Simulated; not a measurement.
Chalcopyrite CdSnP2, treated with PBE (PAW).

Settings: plane-wave cutoff 520 eV, 8×8×8 k mesh, Fermi–Dirac smearing 0.01 eV, scalar-relativistic PAW data made under PBE.

Energies at three volumes about the minimum:

```
V (Å³/atom)  E − E_lowest (meV/atom)
-----------  -----------------------
25.663                          1.95
26.187                          0.00
26.711                          1.79
```

Problem. Fit a parabola by hand: where is the minimum, and what is the bulk modulus?

Solution. Slopes: (0.00 − 1.95)/(26.187 − 25.663) = -3.721 and (1.79 − 0.00)/(26.711 − 26.187) = 3.416 meV/Å³. Curvature E″ = 2 × (3.416 − (-3.721))/(26.711 − 25.663) = 13.620 meV/Å⁶. From the middle of the first interval, the slope vanishes at V0 = 25.9250 − (-3.721)/13.620 = 26.198 Å³/atom. B = V0 E″ = 26.198 × 13.620 meV/Å³ × 0.1602 GPa per meV/Å³ = 57.2 GPa. The full Birch–Murnaghan fit to all volumes gives V0 = 26.188 Å³/atom and B0 = 57.1 GPa.

Shape and atoms are relaxed at each volume.

Note: the relaxation could not lower the start's symmetry, so the cell can be a saddle point above a distorted one.
